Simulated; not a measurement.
# Nudged elastic band run: C2HO, charge -1

Input:

```yaml
crystal:
  periodic: [false, false, false]
  atoms:
    - { symbol: C, position_ang: [0.368211, -0.551018, 0.327285] }
    - { symbol: C, position_ang: [-0.416452, 0.269377, -0.245469] }
    - { symbol: O, position_ang: [-1.310674, 0.966139, -0.814206] }
    - { symbol: H, position_ang: [1.358905, -0.684488, 0.73239] }
total_charge: -1
magnetization:
  spin_polarized: true
basis:
  gaussian: { orbitals: "6-31G" }
hamiltonian:
  xc: pbe
  dispersion: d4
neb:
  order_check: false
  images: 5
  f_tol: 0.05
  max_iterations: 3
  final_atoms:
    - { symbol: C, position_ang: [-0.78496574, -1.55508498, 0.26439137] }
    - { symbol: C, position_ang: [-0.35884439, -0.37816196, 0.00335761] }
    - { symbol: O, position_ang: [0.10172195, 0.93316065, -0.29197659] }
    - { symbol: H, position_ang: [1.04207818, 1.00009629, 0.02422761] }
  initial_path:
    images:
      - { positions_ang: [[0.368211, -0.551018, 0.327285], [-0.416452, 0.269377, -0.245469], [-1.310674, 0.966139, -0.814206], [1.358905, -0.684488, 0.73239]] }
      - { positions_ang: [[-0.07817194, -0.64271594, 0.19830746], [-0.19844447, 0.02387761, -0.08030721], [-0.94669334, 0.88280239, -0.65319341], [1.22329976, -0.26395406, 0.53519317]] }
      - { positions_ang: [[-0.52455489, -0.73441389, 0.06932991], [0.01956306, -0.22162178, 0.08485457], [-0.58271269, 0.79946579, -0.49218082], [1.08769452, 0.15657988, 0.33799633]] }
      - { positions_ang: [[-0.97093783, -0.82611183, -0.05964763], [0.23757058, -0.46712117, 0.25001636], [-0.21873203, 0.71612918, -0.33116822], [0.95208928, 0.57711382, 0.1407995]] }
      - { positions_ang: [[-0.90894714, -1.06910288, 0.04836537], [0.03876559, -0.4374681, 0.16779678], [-0.11191404, 0.788473, -0.31810435], [0.98208558, 0.71810798, 0.1019422]] }
      - { positions_ang: [[-0.84695644, -1.31209393, 0.15637837], [-0.1600394, -0.40781503, 0.08557719], [-0.00509604, 0.86081682, -0.30504047], [1.01208188, 0.85910213, 0.06308491]] }
      - { positions_ang: [[-0.78496574, -1.55508498, 0.26439137], [-0.35884439, -0.37816196, 0.00335761], [0.10172195, 0.93316065, -0.29197659], [1.04207818, 1.00009629, 0.02422761]] }
```

Launched with:

```bash
$ dft run input.yaml --threads 1 --pin off --max-ram 2048MiB --backend cpu --events-out ev --progress --plain --runs-dir out
```

Output, in part (warnings, iteration lines):

```
NEB end point (image 0): max|allowed force component| = 3.598e-3 eV/Å (the criterion of neb.relax_end_points is 1.000e-2)
NEB end point (image 6): max|allowed force component| = 1.184e-2 eV/Å (the criterion of neb.relax_end_points is 1.000e-2)
NEB iter   1: max|band force component| = 2.298e2 eV/Å  barrier→ = 42.5344 eV  barrier← = 39.8860 eV  Δτ_max = 0.1990 Å  (289 SCF iters)
NEB iter   2: max|band force component| = 2.001e2 eV/Å  barrier→ = 37.1899 eV  barrier← = 34.5416 eV  Δτ_max = 0.1975 Å  (169 SCF iters)
NEB iter   3: max|band force component| = 5.406e1 eV/Å  barrier→ = 9.8404 eV  barrier← = 7.1921 eV  Δτ_max = 0.2000 Å  (168 SCF iters)
Error: NEB band did not converge after 3 iterations: max|band force component| = 5.41e1 eV/Å (threshold 5.0e-2); raise `neb.max_iterations` in a new run, which can start from the last band evaluated (`neb.initial_path`, with `crystal.atoms` and `neb.final_atoms` set to its first and last images), …
```

The run ended unconverged. The band didn't meet its force threshold, so its energies are provisional: the largest band force was still 54.06 eV/Å, and over the last iterations the top moved between 9.84 and 42.53 eV. The orbitals stay closed-shell, which can raise the energy where a bond breaks towards radicals; this wasn't checked here. Limits of this set-up: no polarisation functions, an anion without diffuse functions, the dipole of an ion depends on the origin.

Final band (atoms are numbered from 1 in the order of the input):

```csv
image,path coordinate (Å),energy (eV),C1–H4 (Å),O3–H4 (Å)
0,0.00,0.00,1.08,3.50
1,1.00,9.84,1.51,2.60
2,1.68,9.43,2.05,2.36
3,2.36,4.58,2.44,1.85
4,2.92,5.98,2.31,1.28
5,3.45,4.12,2.72,0.99
6,3.97,2.65,3.15,0.99
```

Run time: 42 s on 1 CPU thread of a shared host.
